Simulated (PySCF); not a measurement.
# One shape, several levels: BHCl2 (SMILES [H]B(Cl)Cl)

We compute a comparison of 6 runs (B2PLYP/STO-3G, B3LYP/STO-3G, M06-2X/STO-3G, PBE/STO-3G, PBE0/STO-3G, NEVPT2(2,2)/STO-3G) of BHCl2. 

The calculation is run with PySCF 2.14.0.

6 further runs of the same task are left out: 4 that didn't finish, 2 set aside as unsound or not needed.

**1. The molecule**

The species is BHCl2 (4 atoms), meant as a singlet with charge 0. As SMILES, `[H]B(Cl)Cl`. The B1–Cl3 distance was set to 2.553 Å, away from the relaxed value.

Bond lengths: B1–Cl2 1.701 Å, B1–H4 1.173 Å. Angles: Cl2–B1–H4 119.9°. A long bond or contact: B1–Cl3 2.553 Å.

**2. A single-point energy at B2PLYP/STO-3G (run 1)**

The input, run.py:

```python
from pyscf import gto, dft, mp

molecule = gto.Mole()
molecule.atom = '''
B    0.345842  -0.856143   0.010484
Cl   2.046502  -0.889553   0.021904
Cl  -0.893540   1.375320  -0.017490
H   -0.259468  -1.861003   0.013074
'''
molecule.max_memory = 1860
molecule.spin = 0
molecule.verbose = 3
molecule.charge = 0
molecule.basis = 'sto-3g'
molecule.build()

mf = dft.RKS(molecule, xc='0.53*HF + 0.47*B88, 0.73*LYP')
mf.grids.level = 5
mf.conv_tol = 1e-10
mf.kernel()
if not mf.converged:
    mf = mf.newton().run(mf.mo_coeff, mf.mo_occ)

pt = mp.MP2(mf, frozen=11).run()
e_tot = mf.e_tot + 0.27 * pt.e_corr
print('PT2 part  %.8f' % (0.27 * pt.e_corr))
print('E = %.10f Eh' % e_tot)
```

Launch:

```sh
$ OMP_NUM_THREADS=1 python run.py
```

Standard output:

```text
converged SCF energy = -935.066540269275
E(RMP2) = -935.166184303871  E_corr = -0.0996440345956852
E(SCS-RMP2) = -935.173667220067  E_corr = -0.107126950792124
PT2 part  -0.02690389
E = -935.0934441586 Eh
```

It took 3.9 s on 1 thread of Intel Xeon Platinum 8375C at 2.90GHz (Ice Lake), shared host; peak memory 0.22 GiB.

**3. The energy at B3LYP/STO-3G (run 2)**

The input, job.py:

```python
from pyscf import gto, dft

mol = gto.M(
    atom=[
    ('B', (0.345842, -0.856143, 0.010484)),
    ('Cl', (2.046502, -0.889553, 0.021904)),
    ('Cl', (-0.893540, 1.375320, -0.017490)),
    ('H', (-0.259468, -1.861003, 0.013074)),
],
    charge=0,
    basis='sto-3g',
    verbose=4,
    max_memory=1860,
)

ks = dft.RKS(mol)
ks.xc = 'b3lyp'
ks.grids.level = 5
ks.conv_tol = 1e-10
ks.kernel()
if not ks.converged:
    ks = ks.newton().run(ks.mo_coeff, ks.mo_occ)

e_tot = ks.e_tot
print(f'total energy: {e_tot:.8f} hartree')
```

Launch:

```sh
$ OMP_NUM_THREADS=1 python job.py
```

Standard output:

```text
PySCF version 2.14.0

[... 74 lines left out ...]
converged SCF energy = -935.463400997092
total energy: -935.46340100 hartree
```

It took 4.2 s on 1 thread of Intel Xeon Platinum 8375C at 2.90GHz (Ice Lake), shared host; peak memory 0.22 GiB.

Runs 3 to 5 aren't shown in full; the table further down has their settings and results.

**4. A single-point energy at NEVPT2(2,2)/STO-3G (run 6)**

The input, input.xyz:

```xyz
4
BCl2H
B      0.345842    -0.856143     0.010484
Cl     2.046502    -0.889553     0.021904
Cl    -0.893540     1.375320    -0.017490
H     -0.259468    -1.861003     0.013074
```

The input, job.py:

```python
import numpy
from pyscf import gto, scf, mp, mcscf, mrpt

molecule = gto.M(
    atom='input.xyz',
    charge=0,
    basis='sto-3g',
    max_memory=1860,
    verbose=4,
)

hf = molecule.RHF()
hf.conv_tol = 1e-10
hf.kernel()
if not hf.converged:
    hf = hf.newton().run(hf.mo_coeff, hf.mo_occ)

pt = mp.MP2(scf.addons.convert_to_uhf(hf)).run()
noons, natorbs = mcscf.addons.make_natural_orbitals(pt)
print('natural occupations', numpy.round(noons[:40], 4))
cas = mcscf.CASSCF(hf, 2, 2)
cas.fix_spin_(ss=0.0)
cas.natorb = True
cas.kernel(natorbs)
e_pt2 = mrpt.NEVPT(cas).kernel()
energy = cas.e_tot + e_pt2
print('E = %.10f Eh' % energy)
```

Launch:

```sh
$ OMP_NUM_THREADS=1 python job.py
```

Standard output:

```text
PySCF version 2.14.0

[... 60 lines left out ...]
converged SCF energy = -934.042664759542
[... 54 lines left out ...]
1-step CASSCF converged in   3 macro ( 20 JK   7 micro) steps
[... 11 lines left out ...]
CASSCF energy = -934.084853035251
[... 23 lines left out ...]
Nevpt2 Energy = -0.039505837684839
E = -934.1243588729 Eh
```

It took 0.99 s on 1 thread of Intel Xeon Platinum 8375C at 2.90GHz (Ice Lake), shared host; peak memory 0.12 GiB.

**5. Overview of the runs**

```csv
run,level,frozen core orbitals,integration grid,energy (Eh),dipole moment (D) of the reference,HOMO energy (eV),LUMO energy (eV),wall time
1,B2PLYP/STO-3G,11,5,-935.093444,3.60,-7.07,0.58,3.9 s
2,B3LYP/STO-3G,–,5,-935.463401,3.38,-5.46,-1.06,4.2 s
3,M06-2X/STO-3G,–,5,-935.499247,3.57,-7.10,0.14,6 s
4,PBE/STO-3G,–,5,-935.025379,3.26,-4.22,-1.90,4.2 s
5,PBE0/STO-3G,–,5,-935.163192,3.50,-5.76,-0.88,3.9 s
6,"NEVPT2(2,2)/STO-3G",–,–,-934.124359,3.99,-9.24,3.00,0.99 s
```

**6. Summary of results**

| quantity | value |
| --- | --- |
| run 6: total energy | -934.12436 Eh |
| run 6: dipole moment (Hartree–Fock density) | 3.99 D |
| run 6: HOMO energy (Hartree–Fock orbitals) | -9.24 eV |
| run 6: LUMO energy (Hartree–Fock orbitals) | 3.00 eV |
| run 6: HOMO–LUMO gap (Hartree–Fock orbitals) | 12.24 eV |

**Reading.** Over runs 1, 2, 3, 4, 5 the dipole moment (its size) runs from 3.26 D (PBE/STO-3G) to 3.60 D (B2PLYP/STO-3G). A double hybrid's value is that of its SCF part. Over runs 1, 2, 3, 4, 5 the HOMO–LUMO gap runs from 2.32 eV (PBE/STO-3G) to 7.65 eV (B2PLYP/STO-3G). Totals of different functionals can't be ranked against each other. In runs 1, 2, 3, 4, 5, 6 the basis is minimal, so the values are rough. All runs together took 23 s, the longest 6 s.
